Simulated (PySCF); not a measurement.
Results of EOM-CCSD (PySCF, GTH pseudopotentials, Gaussian basis, TZ basis) for rock-salt MgO.

The same calculation (at the measured cell, 9.307 Å³/atom) with different numerical settings; throughout: k mesh 2×2×2:

```csv
run,orbitals correlated,gap over the k-points evaluated (eV),rough time
1,14,6.152,10 core-min
2,27,6.092,100 core-min
3,40,___,5 core-h
```

### Question
Fill in the missing entries.

### Answer

- 3, gap over the k-points evaluated (eV): 6.191

In the column gap over the k-points evaluated (eV) the first row differs from the last by -0.039 and the next to last by -0.099.

The last row is no converged limit: other settings stay fixed.
